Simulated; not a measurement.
A nudged elastic band was laid between two geometries of CH5BCl (8 atoms, charge 0, multiplicity 2).

The calculation used UKS B3LYP-D4/def2-SVP.

```json
{
  "movable images": "9",
  "climbing image": "yes",
  "spring": "5.0 eV/Å²",
  "optimiser": "quadratic models (default)",
  "start path": "through a guess of the saddle point",
  "force threshold": "0.05 eV/Å",
  "iteration limit": "60",
  "end points": "relaxed"
}
```

First end point:

```xyz
8
Properties=species:S:1:pos:R:3
B 0.174 0.005 0.453
H -0.247 -1.142 0.861
C 1.401 0.048 -0.526
H 1.393 -0.781 -1.251
H 1.420 0.996 -1.094
H 2.353 0.005 0.031
H -0.970 -0.362 -0.012
Cl -0.050 1.232 1.737
```

Last end point:

```xyz
8
Properties=species:S:1:pos:R:3
B 0.178 -0.026 0.458
H -0.796 0.793 0.252
C 1.408 0.016 -0.519
H 2.011 -0.906 -0.442
H 1.113 0.143 -1.573
H 2.087 0.847 -0.256
H -0.915 -0.580 0.062
Cl 0.386 -0.286 2.218
```

**Question.** What changes between the two ends?

**Answer.** No bond is made or broken.  The two ends are copies of one structure, up to a mirror image or an exchange of like atoms.

**Question.** What energy profile does the band end with?

**Answer.** It converged. The highest image is number 5 of 0 to 10, 100.9 kJ/mol above the ends, which have the same energy within 2 meV. A vibrational analysis at the climbing image gives one clearly imaginary mode, 273i cm⁻¹: a first-order saddle point.

| image | path coordinate (Å) | energy (kJ/mol) |
| --- | --- | --- |
| 0 | 0.00 | 0.0 |
| 1 | 0.67 | 2.0 |
| 2 | 1.35 | 20.0 |
| 3 | 2.01 | 67.6 |
| 4 | 2.68 | 94.3 |
| 5 | 3.35 | 100.9 |
| 6 | 3.82 | 97.0 |
| 7 | 4.30 | 85.0 |
| 8 | 4.78 | 52.0 |
| 9 | 5.25 | 19.8 |
| 10 | 5.73 | 0.1 |

**Question.** What is the geometry of the highest image?

**Answer.** 
```xyz
8
Properties=species:S:1:pos:R:3
B -0.050 0.001 -0.111
H -0.224 0.043 1.159
C 1.391 0.033 -0.651
H 1.688 -1.040 -0.669
H 1.479 0.397 -1.687
H 2.113 0.538 0.008
H -1.073 -0.124 -0.735
Cl 0.151 0.152 2.885
```

**Question.** What are the harmonic wavenumbers there?

**Answer.** 273i, 62, 115, 272, 538, 618, 935, 977, 1020, 1137, 1306, 1386, 1429, 1797, 2627, 2978, 3077, 3138 cm⁻¹.

The run took 6.3 min on 2 threads of Arm Neoverse N1 (shared host), peak memory 0.18 GiB.
